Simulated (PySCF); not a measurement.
Ionisation energies (eV) were calculated with PySCF 2.14 by MP2 (valence), LDA, UHF, in another order, as differences of total energies without spin-orbit coupling. The measured values are between term centres (NIST).

| species | measured | A | B | C |
| --- | --- | --- | --- | --- |
| Al (cc-pVDZ-DK, spin-free X2C) | 5.977 | 6.019 | 5.725 | 5.574 |
| Cl⁺ (cc-pV(D+d)Z, non-relativistic) | 23.771 | 23.977 | 23.013 | 22.562 |
| Tc (cc-pVDZ-PP with ECP28MDF, ECP) | 7.119 | 7.378 | 6.562 | 5.583 |
| Eu (cc-pVDZ-X2C, spin-free X2C) | 5.670 | 5.874 | 5.531 | 4.635 |
| Yb (cc-pVDZ-X2C, spin-free X2C) | 6.254 | 6.628 | 6.149 | 5.140 |
| Lu (cc-pVDZ-X2C, spin-free X2C) | 5.278 | 5.708 | 4.899 | 4.471 |
| Am (cc-pVDZ-X2C, spin-free X2C) | 5.974 | 6.112 | 5.795 | 4.786 |
| No (cc-pVDZ-X2C, spin-free X2C) | 6.626 | 6.936 | 6.509 | 5.406 |

Problem. Which column is which method?

Solution. A is LDA (mean error 0.25 eV); B is MP2 (valence) (mean error -0.31 eV); C is UHF (mean error -1.06 eV). LDA overbinds the outer electron and comes out highest. Valence MP2 in a finite basis recovers only part of the missing correlation, so it stays below experiment on average. Hartree-Fock lacks the correlation of the electron removed and comes out lowest.
